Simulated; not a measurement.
Species: C2H10O4Si2, charge 0, multiplicity 1. SMILES: C[SiH](C)O[Si](O)(O)O
Geometry from a B3LYP-D3(BJ)/def2-TZVP optimisation:
```xyz
18

C     -1.5861    -0.8742     1.8498
Si    -1.5995    -0.8159    -0.0148
C     -2.6944     0.5548    -0.6484
O     -0.0585    -0.5848    -0.5797
Si     1.2517     0.2927    -0.2219
O      2.1671     0.4667    -1.5696
O      0.6883     1.6997     0.3997
O      2.2272    -0.3752     0.9074
H     -2.5848    -1.0820     2.2415
H     -0.9110    -1.6508     2.2143
H     -1.2525     0.0822     2.2583
H     -2.0439    -2.1194    -0.5660
H     -2.3367     1.5205    -0.2846
H     -2.6999     0.5829    -1.7399
H     -3.7250     0.4218    -0.3107
H      1.7059     0.5669    -2.4057
H      1.3236     2.2727     0.8361
H      2.8838    -1.0049     0.5998
```


Property: enthalpy of formation at 298 K (from the atomisation energy, B3LYP-D3(BJ)/def2-TZVP harmonic zero-point and thermal terms from the program, and the atoms' enthalpies of formation in the G2/97 table, which holds older values for B and Si; no spin-orbit terms, and no core term in the frozen-core levels), in eV. Valence correlation only, unless marked. Open shells are spin-unrestricted. No spin-orbit coupling. Non-relativistic. The coupled-cluster limit lacks core correlation, which all-electron functionals hold. CBS marks a two-point X^-3 extrapolation of the correlation energy; Hartree-Fock from the larger set. The bracket is a focal-point correction in the basis named.

| level | program | enthalpy of formation at 298 K (eV) |
|---|---|---|
| PBE-D3(BJ)/def2-TZVPD | unnamed code + dftd3 | -16.27 |
| BLYP-D4/def2-TZVPD | unnamed code + dftd4 | -15.19 |
| revPBE-D3(BJ)/def2-TZVPD | unnamed code + dftd3 | -14.12 |
| revPBE/def2-TZVPD | unnamed code | -13.07 |

**Question.** What does RI-MP2/CBS(aug-cc-pV(T+d)Z,aug-cc-pV(Q+d)Z)+[CCSD(T)-MP2]/aug-cc-pV(T+d)Z give?

**Answer.** -16.26 eV, so revPBE/def2-TZVPD differs from it by 3.19 eV.
